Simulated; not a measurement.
# Relaxing protactinium (body-centred tetragonal)

The calculation used an electronic-structure code, DFT, PBEsol, plane waves (420 eV) with PAW, scalar-relativistic. (PAW data from PBE, frozen cores regenerated.)

k-point mesh 12×12×11, Fermi-Dirac smearing 0.1 eV, no spin polarisation. The volume is held at 103.0 % of the element's usual volume; shape and atoms relax.

Starting structure:

```cif
data_structure
_symmetry_space_group_name_H-M 'P 1'
_symmetry_Int_Tables_number 1
_cell_length_a 3.2448
_cell_length_b 3.2448
_cell_length_c 3.2448
_cell_angle_alpha 104.708
_cell_angle_beta 104.708
_cell_angle_gamma 119.487
_cell_volume 25.69
loop_
_atom_site_label
_atom_site_type_symbol
_atom_site_fract_x
_atom_site_fract_y
_atom_site_fract_z
_atom_site_occupancy
Pa1 Pa 0.00000 0.00000 0.00000 1
```

Q: What cell and pressure does it end with?

A: C2/m (spin ignored) with a = 3.989 Å, c = 3.228 Å (c/a = 0.809), at -8.2 GPa.

Q: How much energy does the relaxation gain?

A: 2.9 meV per atom.

The k-point mesh keeps fewer symmetry operations than the starting structure has, so the cell can leave it.

The PBEsol relaxation behind this took 17 s of wall time on 4 threads (processor not recorded). The program was a development build.
